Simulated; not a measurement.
Results of LDA (plane waves, PAW) for cubic ReO₃.

Excerpt of the program's output:

```
Crystal: 4 atoms, lattice volume = 52.654 Å³
Basis set: ecut = 520 eV, 1365 PW (Γ), exchange–correlation on 60×60×60 points (8 copies of the dense FFT grid, shifted against one another)
Bands: 21, of which v1, the nominal top of the filled ones, is band 17 counted from 1 (16 counted from 0)
Symmetry: 48 space group operations
Space group: Pm-3m (ITA 221), of the structure as read, at distance tolerance 3.7e-5 Å
k-points: 120 of 2744
Functional: x = slater, c = lda
SCF iter   1: F=—  HF=-12272.768496 eV  |F-HF|=—  |Δ(HF+E_count)|=         —  Δρ=2.15e-2  dr2=2.47e-1
SCF iter   2: F=—  HF=-12272.722927 eV  |F-HF|=—  |Δ(HF+E_count)|=   4.56e-2  Δρ=8.41e-3  dr2=1.59e-2
  ...
SCF iter   6: F=—  HF=-12272.716876 eV  |F-HF|=—  |Δ(HF+E_count)|=   1.39e-6  Δρ=4.23e-6  dr2=7.67e-9
SCF iter   7: F=-12272.716876 eV  HF=-12272.716876 eV  |F-HF|=1.27e-11  |Δ(HF+E_count)|=  7.64e-11  Δρ=3.60e-7  dr2=2.92e-11
SCF 1 converged in 7 iterations: F = -12272.716876 eV  dr2 = 2.92e-11
SCF converged after 7 iterations
Free energy (F): -12272.716876 eV
Internal energy: -12272.705193 eV  (E = F + TS)
E sigma→0 (E₀):  -12272.711035 eV
Fermi energy:    7.847882 eV
--- Forces (eV/Å), atoms counted from 1 ---
  atom   1  Re    -0.00000000     0.00000000    -0.00000000
  atom   2  O      0.00000000    -0.00000000    -0.00000000
  atom   3  O      0.00000000    -0.00000000    -0.00000000
  atom   4  O      0.00000000     0.00000000     0.00000000
--- Stress (GPa, compression-positive) ---
       -5.190229      -0.000000       0.000000
       -0.000000      -5.190229      -0.000000
        0.000000      -0.000000      -5.190229
  P = ⅓ Tr σ = -5.1902 GPa (-51.902 kbar)
```

Problem. Write an input file that produces this run.

Solution. Several could match; the one computed here: 
Input:
```yaml
crystal:
  lattice:
    - [3.748092325, 0.0, 0.0]
    - [0.0, 3.748092325, 0.0]
    - [0.0, 0.0, 3.748092325]
  atoms:
    - { symbol: Re, position: [0.0, 0.0, 0.0] }
    - { symbol: O, position: [0.5, 0.0, 0.0] }
    - { symbol: O, position: [0.0, 0.5, 0.0] }
    - { symbol: O, position: [0.0, 0.0, 0.5] }
basis:
  ecutwfc: 520
  ecutrho_ratio: 4
  xc_grid: 2
kpoints:
  mp_grid: { grid: [14, 14, 14] }
hamiltonian:
  xc: lda
  dispersion: none
  pseudopotentials: { kind: paw }
scf:
  occupations: { method: fermi_dirac, width: 0.05 }
  convergence: { dr2_threshold: 0.0000000004 }
output:
  forces: true
  stress: true
  eigenvalues: true
```

The cell is one volume of an energy–volume scan, off the minimum.

The PAW data were made under PBE.

Computing time: very roughly 9 core-seconds.

The program is a quantum-chemistry and plane-wave code.
